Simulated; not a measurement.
Program: an electronic-structure code.

The input (input.yaml):

```yaml
crystal:
  periodic: [false, false, false]
  atoms:
    - { symbol: Si, position_ang: [0.0619, 0.3679, 1.448] }
    - { symbol: O, position_ang: [0.3123, -0.2735, -0.4952] }
    - { symbol: C, position_ang: [-0.5023, -0.1102, -1.6262] }
    - { symbol: H, position_ang: [-1.1346, 1.1517, 1.0952] }
    - { symbol: H, position_ang: [1.0134, 1.3631, 1.9273] }
    - { symbol: H, position_ang: [-0.4308, -0.683, 2.3275] }
    - { symbol: H, position_ang: [1.2956, -0.8624, 0.085] }
    - { symbol: H, position_ang: [1.5181, -0.7427, 1.0309] }
    - { symbol: H, position_ang: [-1.4738, -0.5887, -1.4738] }
    - { symbol: H, position_ang: [-0.007, -0.5737, -2.4815] }
    - { symbol: H, position_ang: [-0.6528, 0.9515, -1.8371] }
magnetization:
  spin_polarized: true
basis:
  gaussian: { orbitals: STO-3G }
hamiltonian:
  xc: b3lyp
  dispersion: d4
md:
  timestep: 0.5
  n_steps: 25
  ensemble: nvt_langevin
  initial_velocities: maxwell_boltzmann
  seed: 707127
```

Launched with:

```bash
$ dft run input.yaml --threads 1 --pin off --max-ram 2048MiB --backend cpu --events-out ev --progress --plain --runs-dir out
```

Q: What does the program answer?

A: The program refused the input.

```
Error: invalid value for `md.temperature`: is required — the nvt_* ensembles, npt_langevin and the maxwell_boltzmann velocity draw need a target temperature in K
```

Cost: the B3LYP-D4/STO-3G dynamics run behind this (11 atoms in its input) lasted 0.02 s of wall time on one thread of Arm Neoverse V2. The host was shared, and the program was a development build.
